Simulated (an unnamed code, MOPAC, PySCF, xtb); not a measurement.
Pair of molecules: H2O (SMILES O) (first 3 atoms) with CH4 (SMILES C); geometry from B3LYP-D3(BJ)/def2-TZVP, rigid monomers moved along the line of their centres of mass till H3···C4 is 3.16 Å.
(charge 0, multiplicity 1):
```xyz
8

O     -0.1179     0.4764    -0.5500
H      0.7118     0.0254    -0.3627
H     -0.4437     0.7588     0.3109
C     -0.0022    -0.1829     3.2976
H      1.0060     0.1311     3.0286
H     -0.6657     0.6820     3.2978
H     -0.3629    -0.9240     2.5855
H      0.0122    -0.6188     4.2951
```

Monomers are frozen at their geometry in the pair; levels with a basis set take the counterpoise correction. Rows marked so take none.

Frozen-core correlation. CBS: X⁻³ extrapolation of the correlation energy, Hartree–Fock from the larger set. Rows in 6-31G*, STO-3G carry no dispersion term and start afresh at each structure (6-31G* with six Cartesian d functions). MP2/6-31G* freezes PySCF's default core. The state that AM1 reach isn't checked.

Codes used: unnamed code (Gaussian basis) for Hartree–Fock, density functionals and correlated methods; MOPAC for AM1 (differences of heats of formation); PySCF for 6-31G* rows, STO-3G rows, the dispersion terms; xtb for the GFN methods. Values without a source in brackets are computed.

```csv
level,interaction energy (kcal/mol)
GFN-FF,-0.30
AM1,-0.15
HF/STO-3G (no counterpoise),-0.07
PBE/def2-TZVPPD,-0.48
B3LYP-D4/def2-TZVPPD,-0.49
PBE0-D4/def2-TZVPPD,-0.69
MP2/6-31G* (no counterpoise),-0.69
SCS-MP2/aug-cc-pVDZ,-0.36
"CCSD(T)/CBS(aug-cc-pVDZ, aug-cc-pVTZ)",___
```

Some entries are withheld; supply them.


- CCSD(T)/CBS(aug-cc-pVDZ, aug-cc-pVTZ), interaction energy (kcal/mol): -0.65

The unnamed code is an electronic-structure program.
